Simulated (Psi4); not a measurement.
# A workflow on OH (SMILES [OH])

We compute a structure relaxation (doublet OH, UPBE/def2-SVPD), then the energy (singlet OH+, PBE/def2-SVPD), then a single-point energy (singlet OH+, PBE/def2-SVPD), then a geometry optimisation (singlet OH+, PBE/def2-SVPD), then a geometry optimisation (singlet OH+, PBE/def2-SVPD), then a single-point energy (singlet OH−, PBE/def2-SVPD), then a geometry optimisation (singlet OH−, PBE/def2-SVPD) of HO. 

The calculation is run with Psi4 1.11.

## 1. Starting point

OH: 2 atoms, total charge 0, spin state doublet. SMILES: `[OH]`. The shape is that of a PBE0-D4/def2-TZVP optimisation. The run starts from this shape.

Bond lengths: O1–H2 0.973 Å.

## 2. A geometry optimisation at UPBE/def2-SVPD (density fitting) (run 1)

File job.inp:

```
memory 1.6 GB

molecule {
  0 2
  O      0.78589930    -0.25161703     0.40544074
  H     -0.78589930     0.25161703    -0.40544074
  units au
  symmetry c1
}

set reference uks

opt('pbe/def2-SVPD')
```

Run with:

```console
$ psi4 job.inp job.out -n 1
```

job.out:

```text
Psi4 1.11 release

gradient() will perform analytic gradient computation.

   => Loading Basis Set <=

    Name: DEF2-SVPD
    Role: ORBITAL
    Keyword: BASIS

         ---------------------------------------------------------
                                   SCF
                              UKS Reference
                        1 Threads,   1525 MiB Core
         ---------------------------------------------------------

  ==> Geometry <==

    Molecular point group: c1
    Full point group: C_inf_v

    Geometry (in Bohr), charge = 0, multiplicity = 2:

       Center              X                  Y                   Z               Mass
    ------------   -----------------  -----------------  -----------------  -----------------
         O           -0.000000000000    -0.000000000000     0.108995768609    15.994914619570
         H            0.000000000000     0.000000000000    -1.729841943837     1.007825032230

  Running in c1 symmetry.

  Rotational constants: A = ************  B =     18.77843  C =     18.77843 [cm^-1]
  Rotational constants: A = ************  B = 562963.14901  C = 562963.14901 [MHz]
  Nuclear repulsion =    4.350574249077812

  Charge       = 0
  Multiplicity = 2
  Electrons    = 9
  Nalpha       = 5
  Nbeta        = 4

  ==> Algorithm <==

  SCF Algorithm Type is DF.
  DIIS enabled.
  MOM disabled.
  Fractional occupation disabled.
  Guess Type is SAD.
  Energy threshold   = 1.00e-08
  Density threshold  = 1.00e-08
  Integral threshold = 1.00e-12

  ==> Primary Basis <==

  Basis Set: DEF2-SVPD
    Blend: DEF2-SVPD
    Number of shells: 13
    Number of basis functions: 31
    Number of Cartesian functions: 33
    Spherical Harmonics?: true
    Max angular momentum: 2

  ==> DFT Potential <==

   => LibXC <=

    Version 7.1.2

   => Composite Functional: PBE <=

    PBE GGA Exchange-Correlation Functional

    Deriv               =              1
    GGA                 =           TRUE
    Meta                =          FALSE

    Exchange Hybrid     =          FALSE
    MP2 Hybrid          =          FALSE

   => Exchange Functionals <=

    1.0000     XC_GGA_X_PBE

   => Correlation Functionals <=

    1.0000     XC_GGA_C_PBE

   => LibXC Density Thresholds  <==

    XC_GGA_C_PBE:  1.00E-12
    XC_GGA_X_PBE:  1.00E-15

   => Molecular Quadrature <=

    Radial Scheme          =       TREUTLER
    Pruning Scheme         =           NONE
    Nuclear Scheme         =       TREUTLER

    Blocking Scheme        =         OCTREE
    BS radius alpha        =              1
    Pruning alpha          =              1
    Radial Points          =             75
    Spherical Points       =            302
    Total Points           =          44597
    Total Blocks           =            399
    Max Points             =            256
    Max Functions          =             31
    Weights Tolerance      =       1.00E-15

   => Loading Basis Set <=

    Name: (DEF2-SVPD AUX)
    Role: JKFIT
    Keyword: DF_BASIS_SCF

  ==> Integral Setup <==

  DFHelper Memory: AOs need 0.001 GiB; user supplied 1.078 GiB.
  SCF_SUBTYPE=INCORE selected. In-core MEM_DF algorithm will be used.
  Using in-core AOs.

  ==> MemDFJK: Density-Fitted J/K Matrices <==

    J tasked:                   Yes
    K tasked:                    No
    wK tasked:                   No
    Memory [MiB]:              1103
    Algorithm:                 Core
    Schwarz Cutoff:           1E-12
    Mask sparsity (%):       0.0000
    Fitting Condition:        1E-10

   => Auxiliary Basis Set <=

  Basis Set: (DEF2-SVPD AUX)
    Blend: DEF2-UNIVERSAL-JKFIT
    Number of shells: 31
    Number of basis functions: 95
    Number of Cartesian functions: 113
    Spherical Harmonics?: true
    Max angular momentum: 4

  Cached 100.0% of DFT collocation blocks in 0.040 [GiB].

  Minimum eigenvalue in the overlap matrix is 6.5701561199E-03.
  Reciprocal condition number of the overlap matrix is 1.7410830678E-03.
    Using symmetric orthogonalization.

  ==> Pre-Iterations <==

  SCF Guess: Superposition of Atomic Densities via on-the-fly atomic UHF (no occupation information).

   -------------------------
    Irrep   Nso     Nmo
   -------------------------
     A         31      31
   -------------------------
    Total      31      31
   -------------------------

  ==> Iterations <==

                           Total Energy        Delta E     RMS |[F,P]|

   @DF-UKS iter SAD:   -75.28347782209897   -7.52835e+01   0.00000e+00
   @DF-UKS iter   1:   -75.53232030917488   -2.48842e-01   1.27009e-02 ADIIS/DIIS
   @DF-UKS iter   2:   -75.37926216544520    1.53058e-01   2.30942e-02 ADIIS/DIIS
   @DF-UKS iter   3:   -75.59782102568714   -2.18559e-01   7.56823e-04 ADIIS/DIIS
   @DF-UKS iter   4:   -75.59801658013532   -1.95554e-04   1.34894e-04 ADIIS/DIIS
   @DF-UKS iter   5:   -75.59802550064639   -8.92051e-06   3.09171e-05 DIIS
   @DF-UKS iter   6:   -75.59802600432836   -5.03682e-07   6.61558e-06 DIIS
   @DF-UKS iter   7:   -75.59802603357984   -2.92515e-08   8.42311e-07 DIIS
   @DF-UKS iter   8:   -75.59802603417738   -5.97538e-10   1.79227e-07 DIIS
   @DF-UKS iter   9:   -75.59802603419388   -1.64988e-11   8.06366e-09 DIIS
  Energy and wave function converged.

  ==> Post-Iterations <==

   Electrons on quadrature grid:
      Nalpha   =    5.0000000263 ; deviation = 2.633e-08
      Nbeta    =    4.0000000317 ; deviation = 3.170e-08
      Ntotal   =    9.0000000580 ; deviation = 5.802e-08

[... 1 line left out ...]
   @S^2 Expected:                7.500000000E-01
[... 1 line left out ...]
   @S   Expected:                5.000000000E-01
[... 31 lines left out ...]
    Final Occupation by Irrep:
[... 10 lines left out ...]
    Nuclear Repulsion Energy =              4.3505742490778117
[... 1 line left out ...]
    Two-Electron Energy =                  41.2255353798777122
[... 1 line left out ...]
    Empirical Dispersion Energy =           0.0000000000000000
[... 1 line left out ...]
    Total Energy =                        -75.5980260341938788
[... 24 lines left out ...]
 Dipole Y            :         -0.0000000            0.0000000           -0.0000000
[... 71 lines left out ...]
    Weights Tolerance      =       1.00E-15
[... 35 lines left out ...]
	Measures of convergence in internal coordinates in au.
[... 6 lines left out ...]
	  Convergence Criteria     1.00e-06 *    3.00e-04 *             o    1.20e-03 *             o~
[... 111 lines left out ...]
                           Total Energy        Delta E     RMS |[F,P]|
[... 2 lines left out ...]
   @DF-UKS iter   1:   -75.59817501458392   -7.20732e-03   2.10670e-04 ADIIS/DIIS
[... 1 line left out ...]
   @DF-UKS iter   3:   -75.59819151774055   -1.74299e-05   6.44456e-05 DIIS
[... 1 line left out ...]
   @DF-UKS iter   5:   -75.59819319395380   -5.44055e-09   1.04495e-07 DIIS
[... 1 line left out ...]
   @DF-UKS iter   7:   -75.59819319396436   -7.95808e-13   4.65011e-09 DIIS
[... 9 lines left out ...]
   @Spin Contamination Metric:   2.095777745E-03
[... 1 line left out ...]
   @S^2 Observed:                7.520957777E-01
[... 1 line left out ...]
   @S   Observed:                5.000000000E-01
[... 8 lines left out ...]
  @DF-UKS Final Energy:   -75.59819319396436
[... 4 lines left out ...]
    One-Electron Energy =                -112.2966022374815793
[... 1 line left out ...]
    DFT Exchange-Correlation Energy =      -8.7721405074462275
[... 1 line left out ...]
    VV10 Nonlocal Energy =                  0.0000000000000000
[... 24 lines left out ...]
 Dipole X            :          0.0000000            0.0000000            0.0000000
[... 1 line left out ...]
 Dipole Z            :          0.2274211           -0.8692936           -0.6418726
[... 73 lines left out ...]
	                                 ==> Convergence Check <==
[... 6 lines left out ...]
	   Step    Total Energy     Delta E     Max Force     RMS Force      Max Disp      RMS Disp
[... 62 lines left out ...]
    Weights Tolerance      =       1.00E-15
[... 21 lines left out ...]
   @DF-UKS iter   0:   -75.59764214715986   -7.55976e+01   7.29553e-05
[... 1 line left out ...]
   @DF-UKS iter   2:   -75.59819399139491    1.97301e-09   1.65160e-05 DIIS
[... 1 line left out ...]
   @DF-UKS iter   4:   -75.59819409702659   -9.72787e-09   2.69704e-07 DIIS
[... 1 line left out ...]
  Energy and wave function converged.
[... 1 line left out ...]
  ==> Post-Iterations <==

   Electrons on quadrature grid:
      Nalpha   =    5.0000000200 ; deviation = 2.002e-08
      Nbeta    =    4.0000000272 ; deviation = 2.723e-08
      Ntotal   =    9.0000000472 ; deviation = 4.725e-08

   @Spin Contamination Metric:   2.098865137E-03
   @S^2 Expected:                7.500000000E-01
   @S^2 Observed:                7.520988651E-01
   @S   Expected:                5.000000000E-01
   @S   Observed:                5.000000000E-01

    Orbital Energies [Eh]
    ---------------------

    Alpha Occupied:

       1A    -18.844368     2A     -0.919342     3A     -0.428422
       4A     -0.368933     5A     -0.295423

    Alpha Virtual:

       6A     -0.012936     7A      0.096612     8A      0.106720
       9A      0.107263    10A      0.157023    11A      0.221984
      12A      0.227771    13A      0.309375    14A      0.407584
[... 5 lines of this table left out ...]
      30A      2.881496    31A      3.661287

    Beta Occupied:

       1A    -18.820858     2A     -0.862287     3A     -0.404874
       4A     -0.271364

    Beta Virtual:

       5A     -0.240112     6A     -0.005752     7A      0.110521
       8A      0.111884     9A      0.122185    10A      0.164015
      11A      0.227435    12A      0.231054    13A      0.317880
[... 5 lines of this table left out ...]
      29A      2.893488    30A      2.904677    31A      3.689192

    Final Occupation by Irrep:
              A
    DOCC [     4 ]
    SOCC [     1 ]
    NA   [     5 ]
    NB   [     4 ]

  @DF-UKS Final Energy:   -75.59819409705855

   => Energetics <=

    Nuclear Repulsion Energy =              4.2891110246256590
    One-Electron Energy =                -112.2890471025613266
    Two-Electron Energy =                  41.1734478705497438
    DFT Exchange-Correlation Energy =      -8.7717058896726314
    Empirical Dispersion Energy =           0.0000000000000000
    VV10 Nonlocal Energy =                  0.0000000000000000
    Total Energy =                        -75.5981940970585526

  UHF NO Occupations:
  HONO-2 :    3  A 1.9997469
  HONO-1 :    4  A 1.9994009
  HONO-0 :    5  A 1.0000000
  LUNO+0 :    6  A 0.0005991
  LUNO+1 :    7  A 0.0002531
  LUNO+2 :    8  A 0.0001973
  LUNO+3 :    9  A 0.0000001

Computation Completed

Properties will be evaluated at   0.000000,   0.000000,   0.000000 [a0]

Properties computed using the SCF density matrix

 Multipole Moments:

 ------------------------------------------------------------------------------------
     Multipole            Electronic (a.u.)      Nuclear  (a.u.)        Total (a.u.)
 ------------------------------------------------------------------------------------

 L = 1.  Multiply by 2.5417464519 to convert [e a0] to [Debye]
 Dipole X            :         -0.0000000            0.0000000           -0.0000000
 Dipole Y            :          0.0000000            0.0000000            0.0000000
 Dipole Z            :          0.2280977           -0.8701692           -0.6420715
 Magnitude           :                                                    0.6420715

 ------------------------------------------------------------------------------------

	total time  =          1 seconds =       0.02 minutes

         ------------------------------------------------------------
                                   SCF GRAD
         ------------------------------------------------------------

  ==> Geometry <==

    Molecular point group: c1
    Full point group: C_inf_v

    Geometry (in Bohr), charge = 0, multiplicity = 2:

       Center              X                  Y                   Z               Mass
    ------------   -----------------  -----------------  -----------------  -----------------
         O           -0.000000000000    -0.000000000000     0.110557684669    15.994914619570
         H            0.000000000000     0.000000000000    -1.754630685152     1.007825032230

  Nuclear repulsion =    4.289111024625659

   => Molecular Quadrature <=

    Radial Scheme          =       TREUTLER
    Pruning Scheme         =           NONE
    Nuclear Scheme         =       TREUTLER

    Blocking Scheme        =         OCTREE
    BS radius alpha        =              1
    Pruning alpha          =              1
    Radial Points          =             75
    Spherical Points       =            302
    Total Points           =          44593
    Total Blocks           =            399
    Max Points             =            256
    Max Functions          =             31
    Weights Tolerance      =       1.00E-15

  -Total Gradient:
     Atom            X                  Y                   Z
    ------   -----------------  -----------------  -----------------
       1        0.000000000000    -0.000000000000    -0.000043180955
       2        0.000000000000    -0.000000000000     0.000043866315

	total time  =          0 seconds =       0.00 minutes

    			-----------------------------------------

    			 OPTKING 3.0: for geometry optimizations

    			        with contributions from

    			-----------------------------------------

	                            ===> Fragment 1 <==

	 Z (Atomic Numbers)          Masses                          Geom
	       8.000000            15.994915         -0.00000000 -0.00000000  0.11055768
	       1.000000             1.007825          0.00000000  0.00000000 -1.75463069

	 - Coordinate -           - BOHR/RAD -       - ANG/DEG -
	 R(1,2)           =         1.865188           0.987015

	        --- Internal Coordinate Step in ANG or DEG, aJ/ANG or AJ/DEG ---
	-------------------------------------------------------------------------------
	           Coordinate      Previous         Force          Change          New
	           ----------      --------        ------          ------        ------
	               R(1,2)       0.98702        0.00036        0.00005       0.98706
	-------------------------------------------------------------------------------

	                                 ==> Convergence Check <==

	Measures of convergence in internal coordinates in au.

	Criteria marked as inactive (o), active & met (*), and active & unmet ( ).

	----------------------------------------------------------------------------------------------
	   Step    Total Energy     Delta E     Max Force     RMS Force      Max Disp      RMS Disp
	----------------------------------------------------------------------------------------------
	  Convergence Criteria     1.00e-06 *    3.00e-04 *             o    1.20e-03 *             o
	----------------------------------------------------------------------------------------------
	     3     -75.59819410   -9.03e-07 *    4.35e-05 *    4.35e-05 o    8.91e-05 *    8.91e-05 o  ~
	----------------------------------------------------------------------------------------------

Next Geometry in Ang
	Fragment 1 (Ang)

	    O  -0.0000000000  -0.0000000000   0.0585281757
	    H   0.0000000000   0.0000000000  -0.9285341402

    Final optimized geometry and variables:
    Molecular point group: c1
    Full point group: C_inf_v

    Geometry (in Bohr), charge = 0, multiplicity = 2:

    O           -0.000000000000    -0.000000000000     0.110557684669
    H            0.000000000000     0.000000000000    -1.754630685152

    Psi4 run time: 0:00:02.95

[set-up sections that repeat, and orbital energies of the middle runs, are left out above]
```

Standard output:

```text
Optimizer: Optimization complete!
```

Wall time 3.9 s (1 thread of Intel Xeon 6975P-C (Granite Rapids), shared host); peak memory 0.26 GiB.

Steps, from the record of the run:

```
step  energy from the first frame kept (eV)  largest force (eV/Å)
   0                                 0.0000                0.6643
   1                                -0.0045                0.0473
   2                                -0.0046                0.0023
```

After the run. Bond lengths: O1–H2 0.987 Å.

[end of part 1 of 4]
